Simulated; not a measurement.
The input, for the program:

```yaml
crystal:
  periodic: [false, false, false]
  atoms:
    - {symbol: B, position_ang: [0.000000, 0.000000, 1.071900]}
    - {symbol: Si, position_ang: [0.000000, 0.000000, -0.760700]}
    - {symbol: C, position_ang: [0.000000, 0.000000, -2.560900]}
    - {symbol: H, position_ang: [0.000000, 0.000000, 2.249700]}
basis:
  gaussian: {orbitals: cc-pVDZ}
magnetization: {spin_polarized: false, initial_magnetization: 2}
correlation: {method: ccsd, electrons: outside_noble_gas}
scf: {lower_state_search: off}
```

```sh
$ dft run in.yaml --threads 1 --pin off --events-out ev --progress --plain --max-ram 2393MiB
```

Output:

```
these checks for a lower state are left out or cut short: stability, starts, cluster_reference, orbital_swaps, neighbouring_geometries, increment
495 factors; integrals over basis functions are off by at most 1.1e-3 eV
mean field evaluation 1: about -9569.6264 eV, gradient 1.6e1 eV
mean field evaluation 2: about -9569.6285 eV, gradient 1.6e1 eV
mean field evaluation 4: about -9571.0766 eV, gradient 4.2e0 eV
mean field evaluation 8: about -9571.3135 eV, gradient 9.3e-1 eV
mean field evaluation 16: about -9571.7157 eV, gradient 1.3e-5 eV
mean field -9571.71572536 eV, -351.7540649652 hartree, gradient 1.6e-6 eV, S^2 2.000000; 0 other end points of the search recorded, 0 dependent functions left out
7 core orbitals not correlated: weight in the atoms' cores, before any rotation towards them, 1.000 or more for the frozen orbitals, at most 0.000 for the correlated occupied ones
reference -9571.71572536 eV, -351.7540649652 hartree; 7, 5 occupied and 37, 39 virtual orbitals, 495 factors
second order -6.45617642 eV of doubles, -0.07535026 eV of singles
cycle   1  -7.28745137 eV  change   -7.5e-1 eV  update   1.2e-1
cycle   2  -7.68047657 eV  change   -3.9e-1 eV  update   5.4e-2
cycle   3  -7.82740181 eV  change   -1.5e-1 eV  update   4.4e-2
cycle   4  -7.87583654 eV  change   -4.8e-2 eV  update   3.0e-2
cycle   5  -7.91881406 eV  change   -4.3e-2 eV  update   1.9e-2
cycle   6  -7.94048087 eV  change   -2.2e-2 eV  update   9.6e-3
cycle   7  -7.94484573 eV  change   -4.4e-3 eV  update   4.3e-3
cycle   8  -7.94996098 eV  change   -5.1e-3 eV  update   2.4e-3
cycle   9  -7.95056223 eV  change   -6.0e-4 eV  update   1.3e-3
cycle  10  -7.94988312 eV  change    6.8e-4 eV  update   6.4e-4
cycle  11  -7.95061254 eV  change   -7.3e-4 eV  update   3.6e-4
cycle  12  -7.95079487 eV  change   -1.8e-4 eV  update   2.1e-4
cycle  13  -7.95072482 eV  change    7.0e-5 eV  update   9.7e-5
cycle  14  -7.95073247 eV  change   -7.6e-6 eV  update   5.1e-5
cycle  15  -7.95070040 eV  change    3.2e-5 eV  update   2.8e-5
cycle  16  -7.95070620 eV  change   -5.8e-6 eV  update   1.4e-5
Total energy: -9579.66643156 eV, -352.0462480289 hartree
Checks for a lower state left out: stability, starts, cluster_reference, orbital_swaps, neighbouring_geometries, increment
```

The T1 diagnostic is 0.079.

Ran on 1 thread of Arm Neoverse N1, shared host: 1.7 s wall, 0.12 GiB peak host memory.
